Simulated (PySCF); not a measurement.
# H2SO2 (SMILES O=[SH2]=O): CISD/STO-3G

What is the vertical ionisation energy of H2SO2 at CISD/STO-3G? 

Program for the calculation: PySCF 2.14.0.

6 further runs of the same task are left out: 2 that didn't finish, 4 set aside as unsound or not needed.

### 1 Starting point

H2SO2 has 5 atoms, charge 0, and is taken as a singlet. SMILES: `O=[SH2]=O`. Geometry: relaxed at GFN2-xTB.

Bond lengths: O1–S2 1.425 Å, S2–O3 1.425 Å, S2–H4 1.399 Å, S2–H5 1.399 Å. Angles: O1–S2–O3 121.4°, O1–S2–H4 107.9°, O1–S2–H5 107.9°, O3–S2–H4 107.9°, O3–S2–H5 107.9°, H4–S2–H5 102.1°.

### 2 A single-point energy at CISD/STO-3G

job.py

```python
# O=[SH2]=O
from pyscf import gto, scf, ci

system = gto.M(
    atom='''
O     -1.864007     0.521224     1.971835
S      0.025379    -0.026721     0.132829
O      2.398875    -1.089011     0.832916
H     -1.055639    -1.591471    -1.703267
H      0.495392     2.185978    -1.234312
''',
    charge=0,
    max_memory=1860,
    spin=0,
    verbose=3,
    basis='sto-3g',
    unit='bohr',
)

hf = scf.RHF(system)
hf.conv_tol = 1e-10
hf.kernel()
if not hf.converged:
    hf = hf.newton().run(hf.mo_coeff, hf.mo_occ)

cisd = ci.CISD(hf, frozen=7)
cisd.kernel()
etot = cisd.e_tot
print('Final energy', etot)
```

Command:

```bash
OMP_NUM_THREADS=1 python job.py
```

The program printed:

```text
converged SCF energy = -541.558976974557
E(RCISD) = -541.7033161564474  E_corr = -0.1443391818903939
Final energy -541.7033161564474
```

Run time: 0.78 s. Hardware: 1 thread of Intel Xeon Platinum 8259CL at 2.50GHz (Skylake/Cascade Lake), shared host; peak memory 0.1 GiB.

### 3 The doublet cation at the same level

run.py

```python
from pyscf import gto, scf, ci

molecule = gto.M(
    atom=[
    ('O', (-0.986390, 0.275820, 1.043450)),
    ('S', (0.013430, -0.014140, 0.070290)),
    ('O', (1.269430, -0.576280, 0.440760)),
    ('H', (-0.558620, -0.842170, -0.901330)),
    ('H', (0.262150, 1.156770, -0.653170)),
],
    basis='sto-3g',
    spin=1,
    max_memory=1860,
    charge=1,
    verbose=3,
)

myscf = scf.UHF(molecule)
myscf.conv_tol = 1e-10
myscf.kernel()
if not myscf.converged:
    myscf = myscf.newton().run(myscf.mo_coeff, myscf.mo_occ)

cisd = ci.CISD(myscf, frozen=7)
cisd.kernel()
e_final = cisd.e_tot
print('E(%s) = %.9f' % ('CISD', e_final))
```

Command:

```bash
OMP_NUM_THREADS=1 python run.py
```

The program printed:

```text
converged SCF energy = -541.27224662075  <S^2> = 0.78067439  2S+1 = 2.0304427
E(UCISD) = -541.4565640702345  E_corr = -0.1843174494847897
E(CISD) = -541.456564070
```

Run time: 0.88 s. Hardware: 1 thread of Intel Xeon Platinum 8259CL at 2.50GHz (Skylake/Cascade Lake), shared host; peak memory 0.1 GiB.

### 4 Outcome

At CISD/STO-3G, 7 core orbitals frozen:

| quantity | value |
| --- | --- |
| singlet H2SO2: total energy | -541.70332 Eh |
| singlet H2SO2: dipole moment (Hartree–Fock density) | 3.51 D |
| singlet H2SO2: HOMO energy (Hartree–Fock orbitals) | -8.09 eV |
| singlet H2SO2: LUMO energy (Hartree–Fock orbitals) | 9.22 eV |
| singlet H2SO2: HOMO–LUMO gap (Hartree–Fock orbitals) | 17.31 eV |
| singlet H2SO2: correlation energy (7 core orbitals frozen) | -144.3 mEh |
| doublet cation: total energy | -541.45656 Eh |
| doublet cation: HOMO energy (Hartree–Fock orbitals) (highest over α and β) | -12.96 eV |
| doublet cation: LUMO energy (Hartree–Fock orbitals) (lowest over α and β) | -7.29 eV |
| doublet cation: correlation energy (7 core orbitals frozen) | -184.3 mEh |
| doublet cation: ⟨S²⟩ of the reference determinant | 0.781 |
| vertical ionisation energy (to the doublet cation) | 6.714 eV |

What this shows: Removing an electron at fixed nuclei costs 6.71 eV (648 kJ/mol). In a minimal basis such a difference can be off by several eV, whatever the method.
